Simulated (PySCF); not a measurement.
**AlH3F− (SMILES [H][Al-]([H])([H])[F]) at B2PLYP/STO-3G**

Aim: the vertical ionisation energy of AlH3F− at B2PLYP/STO-3G, from 2 runs. Input form: a Python script.

The results are computed with PySCF 2.14.0.

13 further runs of the same task are left out: 1 that didn't finish, 12 set aside as unsound or not needed.

### 1 Starting point

AlH3F−: 5 atoms, total charge -1, spin state singlet. SMILES: `[H][Al-]([H])([H])[F]`. Geometry: a GFN2-xTB relaxation, a rough one for these elements and not checked as a minimum.

Bond lengths: Al1–F2 1.696 Å, Al1–H3 1.614 Å, Al1–H4 1.615 Å, Al1–H5 1.614 Å. Angles: F2–Al1–H3 108.1°, F2–Al1–H4 108.2°, F2–Al1–H5 108.2°, H3–Al1–H4 110.7°, H3–Al1–H5 110.8°, H4–Al1–H5 110.8°.

### 2 The energy at B2PLYP/STO-3G

geometry.xyz

```xyz
5

Al    -0.000570     0.000210    -0.037540
F      0.011440    -0.019350     1.657940
H      1.529880     0.011490    -0.550320
H     -0.774560     1.332620    -0.519830
H     -0.766190    -1.324970    -0.550240
```

run.py

```python
from pyscf import gto, dft, mp

molecule = gto.M(
    atom='geometry.xyz',
    basis='sto-3g',
    charge=-1,
    max_memory=1860,
    spin=0,
    verbose=3,
)

calc0 = dft.RKS(molecule)
calc0.xc = '0.53*HF + 0.47*B88, 0.73*LYP'
calc0.grids.level = 5
calc0.conv_tol = 1e-10
calc0.kernel()
if not calc0.converged:
    calc0 = calc0.newton().run(calc0.mo_coeff, calc0.mo_occ)

pt = mp.MP2(calc0, frozen=6).run()
e_final = calc0.e_tot + 0.27 * pt.e_corr
print('PT2 part  %.8f' % (0.27 * pt.e_corr))
print('Final energy', e_final)
```

The run is started by

```console
$ OMP_NUM_THREADS=1 python run.py
```

Log:

```text
converged SCF energy = -339.308738302152
E(RMP2) = -339.371624287499  E_corr = -0.0628859853470957
E(SCS-RMP2) = -339.379924507887  E_corr = -0.0711862057354827
PT2 part  -0.01697922
Final energy -339.3257175181957
```

It took 1.9 s on 1 thread of Arm Neoverse V2, shared host; peak memory 0.19 GiB.

### 3 Doublet neutral AlH3F, same level

input.py

```python
from pyscf import gto, dft, mp

molecule = gto.M(
    atom=[
    ('Al', (-0.000570, 0.000210, -0.037540)),
    ('F', (0.011440, -0.019350, 1.657940)),
    ('H', (1.529880, 0.011490, -0.550320)),
    ('H', (-0.774560, 1.332620, -0.519830)),
    ('H', (-0.766190, -1.324970, -0.550240)),
],
    spin=1,
    max_memory=1860,
    basis='sto-3g',
    verbose=3,
)

mf = dft.UKS(molecule, xc='0.53*HF + 0.47*B88, 0.73*LYP')
mf.conv_tol = 1e-10
mf.grids.level = 5
mf.kernel()
if not mf.converged:
    mf = mf.newton().run(mf.mo_coeff, mf.mo_occ)

pt = mp.MP2(mf, frozen=6).run()
energy = mf.e_tot + 0.27 * pt.e_corr
print('PT2 part  %.8f' % (0.27 * pt.e_corr))
print(f'total energy: {energy:.8f} hartree')
```

The run is started by

```console
$ OMP_NUM_THREADS=1 python input.py
```

Log:

```text
WARN: HOMO -0.316035783034121 >= LUMO -0.316035783034122

converged SCF energy = -339.313060871911  <S^2> = 0.76792588  2S+1 = 2.0178463
E(UMP2) = -339.394608578108  E_corr = -0.0815477061967317
E(SCS-UMP2) = -339.398953206835  E_corr = -0.0858923349242208
PT2 part  -0.02201788
total energy: -339.33507875 hartree
```

It took 6.6 s on 1 thread of Arm Neoverse V2, shared host; peak memory 0.2 GiB.

### 4 Results

At B2PLYP/STO-3G, 6 core orbitals frozen:

| quantity | value |
| --- | --- |
| singlet AlH3F−: total energy | -339.32572 Eh |
| singlet AlH3F−: HOMO energy (SCF part's orbitals) | 2.06 eV |
| singlet AlH3F−: LUMO energy (SCF part's orbitals) | 19.01 eV |
| singlet AlH3F−: HOMO–LUMO gap (to an unbound level, set by the basis) | 16.95 eV |
| doublet neutral AlH3F: total energy | -339.33508 Eh |
| doublet neutral AlH3F: dipole moment (SCF part) | 1.83 D |
| doublet neutral AlH3F: HOMO energy (SCF part's orbitals) (highest over α and β) | -6.01 eV |
| doublet neutral AlH3F: LUMO energy (SCF part's orbitals) (lowest over α and β) | -1.84 eV |
| doublet neutral AlH3F: ⟨S²⟩ | 0.768 |
| vertical detachment energy (to the doublet neutral) | -0.255 eV |

What this shows: The species is unbound against losing an electron at this level, by 0.25 eV (−5.9 kcal/mol); missing correlation or diffuse functions can give that sign where the real anion is bound. In a minimal basis such a difference can be off by several eV, whatever the method. The HOMO (singlet AlH3F−) lies at positive energy, 2.06 eV; only total energies tell whether the electron is bound. Mulliken charges (doublet neutral AlH3F) run from -0.29 on H5 to +0.73 on Al1; they depend strongly on the basis.
